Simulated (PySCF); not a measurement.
C₄H₈O.
Atom-mapped SMILES: `[CH3:1][CH:2]([CH3:3])[CH:4]=[O:5]` (hydrogens: H6, H7, H8 on C1; H9 on C2; H10, H11, H12 on C3; H13 on C4)

Geometry (PBE0-D3(BJ)/def2-TZVP, Å), atoms numbered from 1 in this order:
```xyz
13
C4H8O angstrom
C      1.0634   -0.8776    0.2208
C      0.1531    0.1982   -0.3629
C     -1.2919   -0.2821   -0.4466
C      0.2153    1.4196    0.5122
O      0.5890    2.5061    0.1686
H      1.0035   -1.7894   -0.3774
H      0.7640   -1.1314    1.2422
H      2.1056   -0.5528    0.2433
H      0.5089    0.4942   -1.3533
H     -1.3541   -1.1913   -1.0484
H     -1.9399    0.4711   -0.8991
H     -1.6846   -0.5158    0.5477
H     -0.1264    1.2447    1.5605
```

The closed-shell ground state was solved at several levels (PySCF, density fitting, gas phase, non-relativistic). One conformer (not necessarily the lowest) at the PBE0-D3(BJ)/def2-TZVP geometry, without solvent, vibrations or thermal averaging.

```tsv
level	basis functions	HOMO (eV)	LUMO (eV)	gap (eV)	dipole (D)
B97-2/pcSseg-2	292	-7.05	-0.74	6.31	2.97
KT3/pcSseg-2	292	-5.94	-1.79	4.15	2.83
PBE0/pcSseg-2	292	-7.32	-0.67	6.65	2.98
```

**Question.** Estimate the row for wB97X-D/pcSseg-2, a basis of 292 functions; the other rows only guide the guess.

**Answer.** HOMO -9.23 eV, LUMO 1.22 eV, gap 10.45 eV, dipole 3.01 D.

**Question.** Over all these levels, which gives the widest orbital gap and which the narrowest?

**Answer.** wB97X-D/pcSseg-2 (range-separated hybrid) has the widest, 10.45 eV, and KT3/pcSseg-2 (GGA) the narrowest, 4.15 eV. From the narrowest to the widest the HOMO moves by -3.29 eV and the LUMO by +3.01 eV.

**Question.** In the pcSseg-2 basis, how does the gap go with the fixed share of exact exchange?

**Answer.** KT3 (0 %) 4.15 eV; B97-2 (21 %) 6.31 eV; PBE0 (25 %) 6.65 eV. Each rise in the share widens the gap here.

**Question.** How far do the dipole and the HOMO energy spread over the levels?

**Answer.** The dipole runs from 2.83 to 3.01 D (mean 2.95 D) and the HOMO from -9.23 to -5.94 eV.

Wall-clock times with 13 atoms in the input: B97-2/pcSseg-2 NMR shielding, 24 s; PBE0/pcSseg-2 NMR shielding, 27 s; wB97X-D/pcSseg-2 NMR shielding, 33 s; KT3/pcSseg-2 NMR shielding, 38 s. They ran on one thread of Arm Neoverse V2. Each time covers all that its run computed. The hosts were shared with other jobs, which can slow a run.
